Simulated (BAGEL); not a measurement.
# C3H5O− (SMILES C=C(C)[O-]) at HF/6-31G(d) (density fitting with qzvpp-jkfit, spherical functions)

Aim: the vertical singlet–triplet gap of C3H5O− at HF/6-31G* (density fitting with qzvpp-jkfit, spherical functions), from 2 runs. 

Program for the calculation: BAGEL 1.2.2.

## (1) The structure to begin with

The species is C3H5O− (9 atoms), meant as a singlet with charge -1. SMILES: `C=C(C)[O-]`. The coordinates come from a GFN2-xTB relaxation.

Bond lengths: C1–C2 1.357 Å, C2–C3 1.558 Å, C2–O4 1.268 Å, C1–H5 1.081 Å, C1–H6 1.083 Å, C3–H7 1.090 Å, C3–H8 1.092 Å, C3–H9 1.092 Å. Some angles: C1–C2–C3 115.1°, C1–C2–O4 127.8°, C3–C2–O4 117.1°, C2–C1–H5 121.8°, C2–C1–H6 121.8°, C2–C3–H7 109.5°, C2–C3–H8 110.8°, C2–C3–H9 110.8°, H5–C1–H6 116.4°, H7–C3–H8 108.7°.

## (2) The energy at HF/6-31G(d) (density fitting with qzvpp-jkfit, spherical functions)

input.json

```json
{ "bagel": [

{
  "title": "molecule",
  "basis": "6-31gs.json",
  "df_basis": "qzvpp-jkfit",
  "angstrom": "true",
  "geometry": [
    { "atom": "C", "xyz": [   -0.312300,    1.192240,   -0.589450 ] },
    { "atom": "C", "xyz": [   -0.225000,   -0.161530,   -0.584530 ] },
    { "atom": "C", "xyz": [    0.341950,   -0.781830,    0.727590 ] },
    { "atom": "O", "xyz": [   -0.547110,   -0.964750,   -1.510960 ] },
    { "atom": "H", "xyz": [   -0.690540,    1.734770,   -1.444130 ] },
    { "atom": "H", "xyz": [   -0.006970,    1.786840,    0.262670 ] },
    { "atom": "H", "xyz": [    0.366740,   -1.867620,    0.636150 ] },
    { "atom": "H", "xyz": [    1.355280,   -0.422560,    0.919360 ] },
    { "atom": "H", "xyz": [   -0.282050,   -0.515550,    1.583290 ] }
  ]
},
{
  "title": "hf",
  "charge": -1
},
{
  "title": "print",
  "file": "orbitals.molden",
  "orbitals": "true"
}

]}
```

The basis set 6-31G* is read from a file made from the Basis Set Exchange's data (not shown).

Command:

```bash
$ BAGEL_NUM_THREADS=1 BAGEL input.json > input.out
```

Standard output:

```text
* using 1 threads per process

  ===============================================================
  ===============================================================

  *** Geometry ***

  { "atom" : "C", "xyz" : [     -0.590161,      2.253007,     -1.113899 ] },
  { "atom" : "C", "xyz" : [     -0.425188,     -0.305247,     -1.104602 ] },
  { "atom" : "C", "xyz" : [      0.646192,     -1.477445,      1.374946 ] },
  { "atom" : "O", "xyz" : [     -1.033888,     -1.823113,     -2.855301 ] },
  { "atom" : "H", "xyz" : [     -1.304931,      3.278240,     -2.729010 ] },
  { "atom" : "H", "xyz" : [     -0.013171,      3.376638,      0.496374 ] },
  { "atom" : "H", "xyz" : [      0.693038,     -3.529290,      1.202149 ] },
  { "atom" : "H", "xyz" : [      2.561108,     -0.798523,      1.737339 ] },
  { "atom" : "H", "xyz" : [     -0.532997,     -0.974248,      2.991984 ] },

  Number of auxiliary basis functions:      392

  Since a DF basis is specified, we compute 2- and 3-index integrals:
    o Being stored without compression. Storage requirement is 0.014 GB

  Number of basis functions:       66
  Number of electrons      :       31

    * METHOD: MOLECULE                             0.23

  *** RHF ***

  === Nuclear Repulsion ===
   111.9689579873

      * DIIS with orbital gradients will be used.

  === RHF iteration (6-31gs.json) ===
      0       -191.06551055          0.02477839           0.04
      1       -191.24001588          0.01502669           0.04
      2       -191.31757832          0.00303196           0.04
      3       -191.32074275          0.00098187           0.04
      4       -191.32113770          0.00013659           0.04
      5       -191.32115938          0.00005351           0.04
      6       -191.32116295          0.00002297           0.04
      7       -191.32116338          0.00000669           0.04
      8       -191.32116343          0.00000244           0.04
      9       -191.32116343          0.00000076           0.04
     10       -191.32116343          0.00000029           0.04
     11       -191.32116343          0.00000007           0.04
     12       -191.32116343          0.00000003           0.04
     13       -191.32116343          0.00000001           0.04
     14       -191.32116343          0.00000001           0.04
    * SCF iteration converged.

    * Permanent dipole moment:
           (   -0.540657,     0.039998,    -1.337214) a.u.

    * METHOD: HF                                   0.77

    * METHOD: PRINT                                0.02

  ===============================================================
```

Wall time 1.2 s (1 thread of Arm Neoverse N1, shared host); peak memory 0.084 GiB.

## (3) The triplet, same level

input.json

```json
{ "bagel": [

{
  "title": "molecule",
  "basis": "6-31gs.json",
  "df_basis": "qzvpp-jkfit",
  "angstrom": true,
  "geometry": [
    { "atom": "C", "xyz": [      -0.312300,       1.192240,      -0.589450 ] },
    { "atom": "C", "xyz": [      -0.225000,      -0.161530,      -0.584530 ] },
    { "atom": "C", "xyz": [       0.341950,      -0.781830,       0.727590 ] },
    { "atom": "O", "xyz": [      -0.547110,      -0.964750,      -1.510960 ] },
    { "atom": "H", "xyz": [      -0.690540,       1.734770,      -1.444130 ] },
    { "atom": "H", "xyz": [      -0.006970,       1.786840,       0.262670 ] },
    { "atom": "H", "xyz": [       0.366740,      -1.867620,       0.636150 ] },
    { "atom": "H", "xyz": [       1.355280,      -0.422560,       0.919360 ] },
    { "atom": "H", "xyz": [      -0.282050,      -0.515550,       1.583290 ] }
  ]
},

{
  "title": "uhf",
  "charge": -1,
  "nopen": 2
},

{
  "title": "print",
  "file": "orbitals.molden",
  "orbitals": true
}

]}
```

The basis set 6-31G* is read from a file made from the Basis Set Exchange's data (not shown).

Command:

```bash
$ BAGEL_NUM_THREADS=1 BAGEL input.json > input.out
```

Standard output:

```text
* using 1 threads per process

  ===============================================================
  ===============================================================

  *** Geometry ***

  { "atom" : "C", "xyz" : [     -0.590161,      2.253007,     -1.113899 ] },
  { "atom" : "C", "xyz" : [     -0.425188,     -0.305247,     -1.104602 ] },
  { "atom" : "C", "xyz" : [      0.646192,     -1.477445,      1.374946 ] },
  { "atom" : "O", "xyz" : [     -1.033888,     -1.823113,     -2.855301 ] },
  { "atom" : "H", "xyz" : [     -1.304931,      3.278240,     -2.729010 ] },
  { "atom" : "H", "xyz" : [     -0.013171,      3.376638,      0.496374 ] },
  { "atom" : "H", "xyz" : [      0.693038,     -3.529290,      1.202149 ] },
  { "atom" : "H", "xyz" : [      2.561108,     -0.798523,      1.737339 ] },
  { "atom" : "H", "xyz" : [     -0.532997,     -0.974248,      2.991984 ] },

  Number of auxiliary basis functions:      392

  Since a DF basis is specified, we compute 2- and 3-index integrals:
    o Being stored without compression. Storage requirement is 0.014 GB

  Number of basis functions:       66
  Number of electrons      :       31

    * METHOD: MOLECULE                             0.22

  *** Open-shell HF ***

  === Nuclear Repulsion ===
   111.9689579873

      * DIIS with orbital gradients will be used.

  === UHF iteration (6-31gs.json) ===
      0       -190.91726756          0.04824014           0.08
      1       -191.09803153          0.02953515           0.08
      2       -191.14677299          0.01975752           0.08
      3       -191.18243650          0.00237949           0.08
      4       -191.18371901          0.00105256           0.08
      5       -191.18449672          0.00081415           0.08
      6       -191.18522225          0.00047712           0.08
      7       -191.18551591          0.00020502           0.08
      8       -191.18556706          0.00008704           0.08
      9       -191.18557955          0.00003572           0.08
     10       -191.18558250          0.00001313           0.08
     11       -191.18558316          0.00000657           0.08
     12       -191.18558351          0.00000290           0.08
     13       -191.18558358          0.00000192           0.08
     14       -191.18558359          0.00000084           0.08
     15       -191.18558359          0.00000039           0.08
     16       -191.18558359          0.00000013           0.08
     17       -191.18558359          0.00000004           0.08
     18       -191.18558359          0.00000002           0.08
     19       -191.18558359          0.00000001           0.08
    * SCF iteration converged.

    * S^2 (UHF) is 2.0258

    * Permanent dipole moment:
           (   -0.272744,    -0.654931,    -0.781972) a.u.

    * METHOD: UHF                                  1.78

    * METHOD: PRINT                                0.01

  ===============================================================
```

Wall time 2.2 s (1 thread of Arm Neoverse N1, shared host); peak memory 0.084 GiB.

## (4) Outcome

At HF/6-31G* (density fitting with qzvpp-jkfit, spherical functions):

```
                                                      quantity          value
                                         singlet: total energy  -191.32116 Eh
                                          singlet: HOMO energy       -1.48 eV
                                          singlet: LUMO energy       11.66 eV
singlet: HOMO–LUMO gap (to an unbound level, set by the basis)       13.14 eV
                                         triplet: total energy  -191.18558 Eh
                                                 triplet: ⟨S²⟩          2.026
              vertical energy of the triplet above the singlet       3.689 eV
```

What this shows: At this shape the triplet lies 3.69 eV (356 kJ/mol) above the singlet. For an anion a state so high probably lies above electron detachment.
